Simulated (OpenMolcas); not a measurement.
# BH2 (boron dihydride) at UB97-D (no dispersion term)/ANO-XS-VDZP (DKH8, RICD fitting)

Aim: a geometry optimisation of BH2 (boron dihydride). 

The calculation is run with OpenMolcas 26.06.

5 further runs of the same task are left out: 5 set aside as unsound or not needed.

## Step 1: Starting point

BH2: 3 atoms, total charge 0, spin state doublet. As SMILES, `[BH2]`. All atoms were displaced at random from a relaxed shape. The run starts from this shape.

Bond lengths: B1–H2 1.155 Å, B1–H3 1.152 Å. Angles: H2–B1–H3 128.7°.

## Step 2: A structure relaxation at UB97-D (no dispersion term)/ANO-XS-VDZP (DKH8, RICD fitting)

Contents of calc.inp:

```
* BH2 Kohn-Sham DFT

&GATEWAY
  Coord
  3
  angstrom
  B        0.255668      -0.166266       0.122519
  H        0.273661       0.981070       0.254101
  H       -0.553291      -0.822913      -0.368715
  Basis=ANO-XS-VDZP
  Group=NoSym
  RICD
>>> EXPORT MOLCAS_MAXITER=60
>>> Do While

&SEWARD
  Relativistic=R08O02
  Expert

&SCF
  UHF
  Spin=2
  KSDFT=GGA_XC_B97_D
  PrOrbitals=0

&SLAPAF
>>> EndDo
```

The run is started by

```bash
$ export MOLCAS_MEM=1860
$ pymolcas calc.inp > calc.log
```

Output:

```text
--- Start Module: gateway ---
[...]
--- Stop Module: gateway /rc=_RC_ALL_IS_WELL_ ---
[...]
 ###    WARNING:  EXPERT option is ON!                                       ###
 ###############################################################################
               SEWARD will generate:
[...]
      Basis functions           24
[...]
 ###    WARNING:  Find_Functional: Dispersion corrections are                ###
 ###    not implemented!                                                     ###
 ###############################################################################
[...]
       Convergence after   9 Iterations
[...]
::    Total KS-DFT energy                             -25.9162436682
[...]
 *              Molecular gradients               *
 **************************************************
  Irreducible representation: a
 ------------------------------------------------------------------------------------------
                              X                       Y                       Z
 ------------------------------------------------------------------------------------------
  B1               -1.69850494178508E-02    8.66069204264408E-03   -7.92295256394498E-03
  H2               -2.14919921665767E-03   -2.66478072357867E-02   -3.95772297877670E-03
  H3                1.91342486345083E-02    1.79871151931443E-02    1.18806755427213E-02
 ------------------------------------------------------------------------------------------
[...]
--- Start Module: slapaf ---
[...]
 Geometry is converged in   3 iterations to a Minimum Structure
*****************************************************************************************************************
*****************************************************************************************************************
++ Geometry section
********************************************************************************
  Geometrical information of the final structure
********************************************************************************
  NOTE: on convergence the final predicted structure will be printed here.
  This is not identical to the structure printed in the head of the output.
 *********************************************************
[...]
--- Stop Module: slapaf /rc=_RC_INVOKED_OTHER_MODULE_ ---
--- Start Module: last_energy ---
[...]
       Convergence after   5 Iterations
[...]
::    Total KS-DFT energy                             -25.9190422291
[...]
      Total spin, S                                     0.5011614897
[...]
      Total electronic charge=    7.000000
      Total            charge=   -0.000000
[...]
      Dipole Moment (debye):
      Origin of the operator (angstrom)=    0.2015   -0.1317    0.0980
                   X= -4.9801E-01               Y=  3.0671E-01               Z= -2.2668E-01           Total=  6.2727E-01
      Quadrupole Moment (debye*angstrom):
[...]
--- Stop Module: last_energy /rc=_RC_ALL_IS_WELL_ ---
[...]
```

Run time: 11 s. Hardware: 1 thread of Arm Neoverse V1, shared host.

Step by step:

| step | energy from the first frame kept (eV) | largest force (eV/Å) |
| --- | --- | --- |
| 0 | 0.0000 | 1.4822 |
| 1 | -0.0681 | 0.4093 |
| 2 | -0.0761 | 0.0131 |

After the run. Bond lengths: B1–H2 1.209 Å, B1–H3 1.209 Å. Angles: H2–B1–H3 129.5°.

## Step 3: Results

Level: UB97-D (no dispersion term)/ANO-XS-VDZP (DKH8, RICD fitting).

```
                          quantity         value
           total energy at the end  -25.91904 Eh
                     dipole moment        0.63 D
HOMO energy (highest over α and β)      -4.65 eV
 LUMO energy (lowest over α and β)      -3.66 eV
                              ⟨S²⟩         0.752
```

At the final geometry: Bond lengths: B1–H2 1.209 Å, B1–H3 1.209 Å. Angles: H2–B1–H3 129.5°. The optimisation took 2 steps and changed the energy by -0.076 eV. Mulliken charges run from -0.27 on B1 to +0.14 on H2; they depend strongly on the basis.
